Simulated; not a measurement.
Born–Oppenheimer molecular dynamics of CH₈OSi (11 atoms, charge 0, multiplicity 1). It starts at the highest image of a converged band. Of that band: The profile has 2 maxima (images 1, 4) with wells between them (image 2): this band takes more than one step, which may be the mechanism or a detour left from its start path. Neighbouring images differ by up to 3.8 eV, so the band resolves the path poorly. A vibrational analysis at the climbing image gives one clearly imaginary mode, 1364i cm⁻¹: a first-order saddle point.

All numbers below come from RHF/def2-SVP.

```
ensemble                      : NVE (velocity Verlet)
time step                     : 0.5 fs
steps asked                   : 200
starting velocities drawn for : 100 K
seed                          : 7040
```

Frames 5 fs apart, positions in Å.

Velocities at 10 fs (Å/ps):

```
Si -3.13 -0.36 0.14
C -4.03 -1.61 2.41
H 6.01 6.73 6.68
H 4.77 6.76 10.93
H -3.62 -8.81 -30.39
H -6.05 2.58 7.26
H 1.31 -5.50 12.77
H 11.97 3.41 -5.69
O 0.68 -1.43 -2.69
H -0.98 12.69 -24.32
H 110.98 33.96 32.97
```

```xyz
11
Properties=species:S:1:pos:R:3 time_fs=10 energy_less_start_eV=-0.817 T=801
Si -0.316 0.068 -0.070
C -0.006 0.250 2.223
H -0.564 0.841 2.952
H 0.406 -0.621 2.733
H 0.825 0.892 1.930
H 0.797 -0.867 0.049
H 0.011 1.466 -0.162
H -0.843 -0.244 -1.440
O -1.973 -0.214 0.670
H -2.520 -0.902 0.305
H -0.993 -0.097 1.669
11
Properties=species:S:1:pos:R:3 time_fs=15 energy_less_start_eV=-1.460 T=1345
Si -0.347 0.062 -0.079
C 0.017 0.263 2.290
H -0.498 0.886 3.014
H 0.435 -0.595 2.783
H 0.763 0.817 1.759
H 0.781 -0.874 0.134
H 0.036 1.495 -0.074
H -0.741 -0.227 -1.494
O -1.960 -0.222 0.645
H -2.513 -0.805 0.148
H -0.756 -0.078 1.597
11
Properties=species:S:1:pos:R:3 time_fs=20 energy_less_start_eV=-2.319 T=2085
Si -0.398 0.054 -0.108
C 0.077 0.290 2.401
H -0.411 0.978 3.099
H 0.521 -0.611 2.862
H 0.792 0.783 1.735
H 0.715 -0.874 0.255
H 0.039 1.473 0.017
H -0.603 -0.203 -1.570
O -1.935 -0.235 0.592
H -2.510 -0.658 -0.037
H -0.752 -0.172 1.836
11
Properties=species:S:1:pos:R:3 time_fs=25 energy_less_start_eV=-2.563 T=2300
Si -0.451 0.046 -0.150
C 0.149 0.312 2.531
H -0.217 1.064 3.224
H 0.685 -0.483 3.036
H 0.834 0.769 1.879
H 0.568 -0.868 0.337
H -0.014 1.399 0.057
H -0.505 -0.170 -1.627
O -1.907 -0.252 0.513
H -2.534 -0.471 -0.169
H -0.838 -0.275 2.338
11
Properties=species:S:1:pos:R:3 time_fs=30 energy_less_start_eV=-2.998 T=2672
Si -0.494 0.036 -0.204
C 0.210 0.318 2.723
H 0.073 1.164 3.429
H 0.937 -0.283 3.324
H 0.792 0.751 1.853
H 0.461 -0.933 0.379
H -0.063 1.450 0.059
H -0.480 -0.138 -1.678
O -1.901 -0.275 0.426
H -2.604 -0.285 -0.198
H -0.771 -0.208 2.504
11
Properties=species:S:1:pos:R:3 time_fs=35 energy_less_start_eV=-3.144 T=2798
Si -0.509 0.031 -0.269
C 0.307 0.347 2.949
H 0.231 1.241 3.538
H 1.062 -0.179 3.468
H 0.598 0.617 1.977
H 0.390 -0.974 0.338
H -0.127 1.440 0.007
H -0.513 -0.116 -1.748
O -1.941 -0.306 0.345
H -2.736 -0.109 -0.142
H -0.661 -0.126 2.639
11
Properties=species:S:1:pos:R:3 time_fs=40 energy_less_start_eV=-3.286 T=2923
Si -0.509 0.028 -0.344
C 0.409 0.397 3.170
H 0.215 1.389 3.646
H 1.180 -0.331 3.579
H 0.650 0.581 2.089
H 0.375 -0.962 0.242
H -0.157 1.404 -0.049
H -0.548 -0.104 -1.825
O -2.017 -0.342 0.271
H -2.826 0.059 -0.015
H -0.640 -0.173 3.038
11
Properties=species:S:1:pos:R:3 time_fs=45 energy_less_start_eV=-3.173 T=2824
Si -0.521 0.021 -0.422
C 0.485 0.431 3.358
H 0.319 1.379 3.817
H 1.183 -0.262 3.735
H 0.777 0.577 2.361
H 0.442 -0.959 0.152
H -0.125 1.439 -0.073
H -0.551 -0.097 -1.896
O -2.092 -0.375 0.196
H -2.827 0.214 0.110
H -0.377 -0.112 3.638
11
Properties=species:S:1:pos:R:3 time_fs=50 energy_less_start_eV=-3.123 T=2784
Si -0.548 0.013 -0.495
C 0.563 0.458 3.561
H 0.609 1.439 4.113
H 1.436 -0.074 4.083
H 0.762 0.553 2.447
H 0.464 -0.916 0.043
H -0.124 1.374 -0.107
H -0.532 -0.087 -1.970
O -2.141 -0.401 0.112
H -2.734 0.346 0.222
H -0.417 -0.134 3.953
11
Properties=species:S:1:pos:R:3 time_fs=55 energy_less_start_eV=-3.136 T=2792
Si -0.592 -0.002 -0.563
C 0.654 0.476 3.800
H 0.788 1.451 4.230
H 1.547 0.115 4.237
H 0.626 0.495 2.746
H 0.438 -0.903 -0.049
H -0.180 1.331 -0.127
H -0.530 -0.068 -2.042
O -2.158 -0.410 0.018
H -2.581 0.379 0.320
H -0.237 0.032 4.001
11
Properties=species:S:1:pos:R:3 time_fs=60 energy_less_start_eV=-3.206 T=2855
Si -0.644 -0.022 -0.630
C 0.766 0.522 4.038
H 0.730 1.629 4.266
H 1.714 -0.052 4.330
H 0.658 0.488 2.916
H 0.395 -0.965 -0.105
H -0.290 1.369 -0.127
H -0.567 -0.040 -2.103
O -2.150 -0.404 -0.082
H -2.488 0.328 0.422
H -0.298 0.008 4.343
11
Properties=species:S:1:pos:R:3 time_fs=65 energy_less_start_eV=-3.104 T=2766
Si -0.688 -0.041 -0.697
C 0.843 0.561 4.249
H 0.749 1.619 4.403
H 1.670 -0.078 4.467
H 0.802 0.470 3.188
H 0.295 -1.006 -0.178
H -0.433 1.315 -0.173
H -0.626 -0.012 -2.171
O -2.144 -0.390 -0.179
H -2.472 0.169 0.518
H 0.091 0.132 4.764
```

Of the whole run (100 fs, mean temperature of the second half 2832 K): The conserved energy stayed within 1.6 meV per atom of its start (net change -0.56 meV per atom), so the integration is sound. The kinetic energy rose, since the run started high on the potential surface and went downhill. It ends in pieces (CH4 + H4OSi), so much of that is their flight and rotation, not heat. A run of 0.1 ps of so small a system gives no equilibrium averages. The orbitals stay closed-shell, which can raise the energy where a bond breaks towards radicals; this wasn't checked here.

The run took 2.2 min on 1 thread of Intel(R) Xeon(R) 6975P-C (Granite Rapids), with other jobs on the host, peak memory 0.18 GiB.
